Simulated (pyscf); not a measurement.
A first-order saddle from PySCF, ωB97X-D3(BJ)/def2-SVP:

```xyz
7

Cl     0.9043     1.5006     1.0469
Ga    -0.0228     0.4286    -0.5451
H     -2.1191    -0.2312     0.1958
H      0.0114     0.8106    -2.0391
O     -0.9537    -1.1254     0.0120
H      0.3413    -1.8305    -0.1467
H     -0.8699    -1.2078     0.9836
```

Surface: singlet, charge 0. Lowest wavenumbers (cm⁻¹): 1577i, 144, 202, 309, 438.

Problem. Which two sides does it connect, and which bonds change?

Solution. Cl–GaH₂ + water (H₂O) ⇌ Cl–GaH₂ + water (H₂O), a four-centre exchange read from left to right: Ga–H, H–O broken and Ga–H, H–O formed. At CCSD(T)/def2-TZVPP + ΔMP2(QZVPP) it lies +97.3 kcal/mol from the left side and +97.3 kcal/mol from the right (each side as separated species at their lowest minima found). On the reactant side the descent ends in an adduct with a Ga–O contact, 18.8 kcal/mol under the separated species and 125.3 kcal/mol under the saddle at ωB97X-D3(BJ)/def2-TZVP. On the product side the descent ends in an adduct with a Ga–O contact, 19.0 kcal/mol under the separated species and 125.5 kcal/mol under the saddle at ωB97X-D3(BJ)/def2-TZVP. At ωB97X-D3(BJ)/def2-TZVP the barrier from the zero used here is 106.5 kcal/mol. The same reactants have a lower exit, to HO–GaH–Cl + H₂ (barrier +12.0 kcal/mol at ωB97M-D3(BJ)/def2-TZVP, against +103.2 kcal/mol here). This is the saddle that the search found; another between the same sides may lie lower. The saddle's closed-shell reference is unstable to symmetry breaking, while those of the separated species are stable. A broken-symmetry solution thus lies lower at this geometry, and the saddle, its wavenumbers and the barriers belong to the restricted closed-shell surface. The CCSD(T) − MP2 part came from the unnamed code, without density fitting, on the same reference. The frozen core leaves the outer d or s,p core shells of the metals and heavy elements correlated in the MP2 and CC values, and def2-TZVPP describes them poorly, which can shift differences by a few kcal/mol. Elements up to Kr have no core potential and no relativistic terms here.
